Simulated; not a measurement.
Input (CCSD(T)/aug-cc-pVDZ):

Input:
```yaml
crystal:
  periodic: [false, false, false]
  atoms:
    - {symbol: C, position_ang: [-0.07333892, 0.62108440, 0.12511202]}
    - {symbol: O, position_ang: [0.04964478, -0.69228382, -0.18453082]}
    - {symbol: H, position_ang: [-1.17755159, 0.85327864, 0.11267856]}
    - {symbol: H, position_ang: [0.62329492, -1.20666677, 0.43207005]}
    - {symbol: H, position_ang: [0.46134704, 0.96838311, 1.00345248]}
    - {symbol: H, position_ang: [0.13578494, 1.19676917, -0.82262667]}
basis:
  gaussian:
    orbitals: aug-cc-pVDZ
total_charge: 1
magnetization: {spin_polarized: true, initial_magnetization: 1}
correlation: {method: ccsd_t, electrons: outside_noble_gas}
output: {forces: true}
```

End of the output:

```
mean field -3121.15901237 eV, -114.7004781069 hartree, gradient 2.1e-6 eV, S^2 0.767684; 1 other end points of the search recorded, 0 dependent functions left out
determinant -3121.15901237 eV, -114.7004781069 hartree, with singles and doubles -3130.64462277 eV, -115.0490678596 hartree
determinant -3118.90890360 eV, -114.6177881351 hartree, with singles and doubles -3128.29118252 eV, -114.9625805258 hartree
2 core orbitals not correlated
reference -3121.15901237 eV, -114.7004781069 hartree; 7, 6 occupied and 73, 74 virtual orbitals, 791 factors
densities: 0.69 GiB planned
second order -8.51907732 eV of doubles, -0.00000000 eV of singles
coupled cluster: 0.47 GiB planned
cycle   1  -9.45944172 eV  change   -4.0e-1 eV  update   2.3e-2
cycle   2  -9.48186963 eV  change   -2.2e-2 eV  update   7.0e-3
cycle   3  -9.48745814 eV  change   -5.6e-3 eV  update   3.4e-3
cycle   4  -9.49052382 eV  change   -3.1e-3 eV  update   1.7e-3
cycle   5  -9.49319741 eV  change   -2.7e-3 eV  update   9.3e-4
cycle   6  -9.49445654 eV  change   -1.3e-3 eV  update   4.1e-4
cycle   7  -9.49468730 eV  change   -2.3e-4 eV  update   1.1e-4
cycle   8  -9.49473331 eV  change   -4.6e-5 eV  update   3.5e-5
cycle   9  -9.49473752 eV  change   -4.2e-6 eV  update   1.1e-5
cycle  10  -9.49473562 eV  change    1.9e-6 eV  update   4.2e-6
cycle  11  -9.49473808 eV  change   -2.5e-6 eV  update   1.5e-6
cycle  12  -9.49473820 eV  change   -1.2e-7 eV  update   6.0e-7
perturbative correction -0.26666718 eV, -0.0097998380 hartree
the calculation of the forces begins
Total energy: -3130.92041775 eV, -115.0592031381 hartree
Atom 0 at    -0.073339     0.621084     0.125112 Å, force    -0.104014     0.640617     0.089212 eV/Å
Atom 1 at     0.049645    -0.692284    -0.184531 Å, force    -0.078709    -0.743511    -0.383575 eV/Å
Atom 2 at    -1.177552     0.853279     0.112679 Å, force    -0.244137    -0.033578     0.023998 eV/Å
Atom 3 at     0.623295    -1.206667     0.432070 Å, force     0.101425    -0.021645     0.134470 eV/Å
Atom 4 at     0.461347     0.968383     1.003452 Å, force     0.226828     0.102053     0.355987 eV/Å
Atom 5 at     0.135785     1.196769    -0.822627 Å, force     0.098607     0.056064    -0.220091 eV/Å
Dipole moment:     0.124611     0.116003     0.217578 e Å
```
